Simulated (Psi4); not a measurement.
# [HSO3]− (SMILES O=[SH](=O)[O-]) at B2PLYP/aug-cc-pVDZ (density fitting, density fitting for correlation, sweep point 5)

What is the vertical ionisation energy of [HSO3]− at B2PLYP/aug-cc-pVDZ (density fitting, density fitting for correlation, sweep point 5)? 

Program for the calculation: Psi4 1.11.

4 further runs of the same task are left out: 4 set aside as unsound or not needed.

**1. Starting point**

[HSO3]−: 5 atoms, total charge -1, spin state singlet. As SMILES, `O=[SH](=O)[O-]`. Geometry: relaxed at GFN2-xTB.

Bond lengths: O1–S2 1.457 Å, S2–O3 1.457 Å, S2–O4 1.456 Å, S2–H5 1.447 Å. Angles: O1–S2–O3 115.1°, O1–S2–O4 115.2°, O3–S2–O4 115.2°, O1–S2–H5 102.9°, O3–S2–H5 102.9°, O4–S2–H5 102.9°.

**2. The energy at B2PLYP/aug-cc-pVDZ (density fitting, density fitting for correlation, sweep point 5)**

The input, job.py:

```python
import psi4

psi4.set_memory(1600000000)
psi4.set_num_threads(1)
psi4.set_output_file('run.log', False)

mol = psi4.geometry("""
-1 1
O     -0.58976463    -0.48679345     2.69098890
S     -0.11393159    -0.13624925     0.00243775
O      1.32086187    -2.15360748    -1.20186582
O     -2.25021028     0.81014449    -1.45110179
H      1.63302573     1.96650570    -0.04045904
units au
symmetry c1
""")

options = {'puream': True, 'scf_type': 'df', 'num_frozen_docc': 8, 'dft_radial_points': 75, 'dft_spherical_points': 302}
psi4.set_options(options)

e_tot = psi4.energy('b2plyp/aug-cc-pVDZ')
print('E =', round(e_tot, 9))
for k, v in sorted(psi4.core.scalar_variables().items()):
    print(f'{k:45s} {v:18.10f}')
```

Started as:

```console
$ python job.py
```

run.log:

```text
[...]
  Running in c1 symmetry.
[...]
  Nuclear repulsion =  192.274096758542356
[...]
  Multiplicity = 1
[...]
  Nalpha       = 21
  Nbeta        = 21
[...]
    Number of basis functions: 105
[...]
   @DF-RKS iter   1:  -623.59914322935435    3.82379e-01   8.93253e-03 DIIS/ADIIS
[...]
   @DF-RKS iter   9:  -623.93607369326651   -1.46180e-08   1.20020e-07 DIIS
[...]
    Orbital Energies [Eh]
    ---------------------
    Doubly Occupied:
       1A    -90.221118     2A    -19.527210     3A    -19.527039
       4A    -19.527030     5A     -8.380661     6A     -6.228641
       7A     -6.228635     8A     -6.227692     9A     -1.085977
      10A     -0.941767    11A     -0.941375    12A     -0.518897
      13A     -0.405185    14A     -0.351941    15A     -0.351906
      16A     -0.226570    17A     -0.226528    18A     -0.190749
      19A     -0.190525    20A     -0.164495    21A     -0.143254
[...]
  @DF-RKS Final Energy:  -623.93607369326651
   => Energetics <=
    Nuclear Repulsion Energy =            192.2740967585423562
    One-Electron Energy =               -1251.3407892000132051
    Two-Electron Energy =                 460.0734861896444272
    DFT Exchange-Correlation Energy =     -24.9428674414400540
    Empirical Dispersion Energy =           0.0000000000000000
    VV10 Nonlocal Energy =                  0.0000000000000000
    Total Energy =                       -623.9360736932665077
[...]
 Multipole Moments:
 ------------------------------------------------------------------------------------
     Multipole            Electronic (a.u.)      Nuclear  (a.u.)        Total (a.u.)
 ------------------------------------------------------------------------------------
 L = 1.  Multiply by 2.5417464519 to convert [e a0] to [Debye]
 Dipole X            :         -0.5708860            0.9727971            0.4019111
 Dipole Y            :         -0.6840032            1.1713635            0.4873603
 Dipole Z            :          0.0128804           -0.0240666           -0.0111862
 Magnitude           :                                                    0.6318052
[...]
```

Standard output:

```text
E = -624.191905201
B2PLYP DOUBLE-HYBRID CORRECTION ENERGY             -0.2558315076
B2PLYP TOTAL ENERGY                              -624.1919052009
CURRENT ENERGY                                   -624.1919052009
CURRENT REFERENCE ENERGY                         -623.9360736933
DD SOLVATION ENERGY                                 0.0000000000
DFT FUNCTIONAL TOTAL ENERGY                      -623.9360736933
DFT TOTAL ENERGY                                 -624.1919052009
DFT VV10 ENERGY                                     0.0000000000
DFT XC ENERGY                                     -24.9428674414
DOUBLE-HYBRID CORRECTION ENERGY                    -0.2558315076
GRID ELECTRONS ALPHA                               21.0000000874
GRID ELECTRONS BETA                                21.0000000874
GRID ELECTRONS TOTAL                               42.0000001749
NUCLEAR REPULSION ENERGY                          192.2740967585
ONE-ELECTRON ENERGY                             -1251.3407892000
PCM POLARIZATION ENERGY                             0.0000000000
PE ENERGY                                           0.0000000000
SCF ITERATION ENERGY                             -623.9360736933
SCF ITERATIONS                                      9.0000000000
SCF TOTAL ENERGY                                 -623.9360736933
TWO-ELECTRON ENERGY                               460.0734861896
XC GRID RADIAL POINTS                              75.0000000000
XC GRID SPHERICAL POINTS                          302.0000000000
XC GRID TOTAL POINTS                           109730.0000000000
```

It took 4.8 s on 1 thread of Intel Xeon Platinum 8559C (Emerald Rapids), shared host; peak memory 0.59 GiB.

**3. Doublet neutral HSO3**

The input, job.py:

```python
import psi4

psi4.set_memory(1600000000)
psi4.set_num_threads(1)
psi4.core.set_output_file('psi4.out', False)

m = psi4.geometry("""
0 2
O     -0.58976463    -0.48679345     2.69098890
S     -0.11393159    -0.13624925     0.00243775
O      1.32086187    -2.15360748    -1.20186582
O     -2.25021028     0.81014449    -1.45110179
H      1.63302573     1.96650570    -0.04045904
units au
symmetry c1
""")

options = {'reference': 'uks', 'puream': True, 'scf_type': 'df', 'num_frozen_docc': 8, 'dft_radial_points': 75, 'dft_spherical_points': 302, 'maxiter': 150}
psi4.set_options(options)

energy_value, wavefunction = psi4.energy('b2plyp/aug-cc-pVDZ', molecule=m, return_wfn=True)
print(f'total energy {energy_value:.8f} hartree = {energy_value * 27.211386:.5f} eV')
```

Started as:

```console
$ python job.py
```

psi4.out:

```text
[...]
  Running in c1 symmetry.
[...]
  Nuclear repulsion =  192.274096758542356
[...]
  Multiplicity = 2
[...]
  Nalpha       = 21
  Nbeta        = 20
[...]
    Number of basis functions: 105
[...]
   @DF-UKS iter   1:  -623.44199523992199    5.39527e-01   8.05036e-03 ADIIS/DIIS
[...]
   @DF-UKS iter  16:  -623.73170509381112    2.81071e-07   9.52706e-07 DIIS
[...]
   @S^2 Observed:                7.735860340E-01
[...]
    Orbital Energies [Eh]
    ---------------------
    Alpha Occupied:
       1A    -90.486095     2A    -19.816592     3A    -19.815402
       4A    -19.815160     5A     -8.650623     6A     -6.497698
       7A     -6.497663     8A     -6.497646     9A     -1.367350
      10A     -1.226212    11A     -1.225085    12A     -0.817043
      13A     -0.684460    14A     -0.622455    15A     -0.622080
      16A     -0.503640    17A     -0.503369    18A     -0.475650
      19A     -0.469084    20A     -0.468383    21A     -0.414716
    Alpha Virtual:
      22A     -0.018922    23A      0.038553    24A      0.050971
      25A      0.050979    26A      0.073311    27A      0.123461
[...]
  @DF-UKS Final Energy:  -623.73170509381112
   => Energetics <=
    Nuclear Repulsion Energy =            192.2740967585423562
    One-Electron Energy =               -1240.1339142441092918
    Two-Electron Energy =                 448.9008765680199531
    DFT Exchange-Correlation Energy =     -24.7727641762641539
    Empirical Dispersion Energy =           0.0000000000000000
    VV10 Nonlocal Energy =                  0.0000000000000000
    Total Energy =                       -623.7317050938111151
[...]
 Multipole Moments:
 ------------------------------------------------------------------------------------
     Multipole            Electronic (a.u.)      Nuclear  (a.u.)        Total (a.u.)
 ------------------------------------------------------------------------------------
 L = 1.  Multiply by 2.5417464519 to convert [e a0] to [Debye]
 Dipole X            :         -0.2940431            0.9727971            0.6787540
 Dipole Y            :         -0.3422565            1.1713635            0.8291070
 Dipole Z            :          0.0036855           -0.0240666           -0.0203811
 Magnitude           :                                                    1.0717000
[...]
```

Standard output:

```text
total energy -623.99205492 hartree = -16979.68867 eV
```

It took 9.6 s on 1 thread of Intel Xeon Platinum 8559C (Emerald Rapids), shared host; peak memory 0.59 GiB.

**4. Summary of results**

Level: B2PLYP/aug-cc-pVDZ (density fitting, density fitting for correlation, sweep point 5), 8 core orbitals frozen.

| quantity | value |
| --- | --- |
| singlet [HSO3]−: total energy | -624.19191 Eh |
| singlet [HSO3]−: HOMO energy (SCF part's orbitals) | -3.90 eV |
| singlet [HSO3]−: LUMO energy (SCF part's orbitals) | 3.77 eV |
| singlet [HSO3]−: HOMO–LUMO gap (to an unbound level, set by the basis) | 7.67 eV |
| doublet neutral HSO3: total energy | -623.99205 Eh |
| doublet neutral HSO3: HOMO energy (SCF part's orbitals) (highest over α and β) | -11.03 eV |
| doublet neutral HSO3: LUMO energy (SCF part's orbitals) (lowest over α and β) | -6.67 eV |
| doublet neutral HSO3: ⟨S²⟩ | 0.774 |
| vertical detachment energy (to the doublet neutral) | 5.438 eV |

What this shows: The vertical ionisation energy comes to 5.44 eV (125 kcal/mol). The negative HOMO energy of the first species, 3.90 eV, lies 1.54 eV below that difference.
